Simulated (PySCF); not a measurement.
C5H6O.
Atom-mapped SMILES: `[CH3:1][c:2]1[cH:3][cH:4][cH:5][o:6]1` (hydrogens: H7, H8, H9 on C1; H10 on C3; H11 on C4; H12 on C5)

All values: PBE0/def2-SVPD (PySCF, non-relativistic), on one gas-phase PBE0-D3(BJ)/def2-SVP geometry that isn't relaxed in the solvent. The solvent is an IEF-PCM continuum (van der Waals radii × 1.2), and excitations are vertical TDDFT with non-equilibrium linear response and a frozen core. Specific hydrogen bonds and non-electrostatic terms are outside this model.

Gas-phase singlets (H = HOMO, L = LUMO):

```tsv
state	E (eV)	λ (nm)	f	leading configurations
S1	6.080	204	0.002	H→L+1 97%
S2	6.130	202	0.232	H→L 97%
S3	6.676	186	0.008	H→L+2 97%
S4	6.793	183	0.008	H→L+3 55%, H-1→L 44%
S5	7.083	175	0.011	H→L+4 99%
```

Give the list for cyclohexane (ε = 2.017), n² = 2.04.

```json
{"state": "S1", "E (eV)": "6.013", "λ (nm)": "206", "f": "0.286", "leading configurations": "H→L 98%", "change by rank (eV)": "-0.067"}
{"state": "S2", "E (eV)": "6.101", "λ (nm)": "203", "f": "0.003", "leading configurations": "H→L+1 97%", "change by rank (eV)": "-0.029"}
{"state": "S3", "E (eV)": "6.740", "λ (nm)": "184", "f": "0.010", "leading configurations": "H→L+2 97%", "change by rank (eV)": "+0.064"}
{"state": "S4", "E (eV)": "6.797", "λ (nm)": "182", "f": "0.012", "leading configurations": "H→L+3 57%, H-1→L 42%", "change by rank (eV)": "+0.004"}
{"state": "S5", "E (eV)": "7.142", "λ (nm)": "174", "f": "0.012", "leading configurations": "H→L+4 99%", "change by rank (eV)": "+0.059"}
```

What are the lowest 5 singlets in chloroform (ε = 4.711)?

```tsv
state	E (eV)	λ (nm)	f	leading configurations	change by rank (eV)
S1	6.008	206	0.286	H→L 97%	-0.072
S2	6.122	203	0.003	H→L+1 97%	-0.008
S3	6.808	182	0.012	H→L+2 43%, H→L+3 32%	+0.132
S4	6.810	182	0.012	H→L+2 54%, H→L+3 26%	+0.017
S5	7.197	172	0.012	H→L+4 99%	+0.114
```

The ground-state energy changes by -0.094 eV from gas to chloroform. By how much does the total energy of gas-phase S2 change?

E(S2) = E(S0) + excitation energy, so it changes by -0.094 − 0.122 = -0.216 eV: it is lowered more than the ground state, which is what a red shift means. This is the vertical state, with the slow part of the continuum still set for S0.

How do the frontier levels move from gas to chloroform?

| orbital | gas (eV) | solvent (eV) | change (eV) |
| --- | --- | --- | --- |
| LUMO+2 | 1.44 | 1.54 | +0.10 |
| LUMO+1 | 0.87 | 0.93 | +0.06 |
| LUMO | 0.35 | 0.32 | -0.03 |
| HOMO | -6.34 | -6.38 | -0.04 |
| HOMO-1 | -7.98 | -8.05 | -0.07 |
| HOMO-2 | -10.33 | -10.32 | +0.01 |
| HOMO-3 | -10.95 | -10.94 | +0.01 |

The HOMO–LUMO gap goes from 6.70 to 6.70 eV.

Cost: 3 timed runs behind this (TDDFT PBE0/def2-SVPD; inputs of 12 atoms) took 25 to 32 s of wall time each, on one thread of Arm Neoverse V1 (where recorded). Some hosts were shared, so the times are rough.
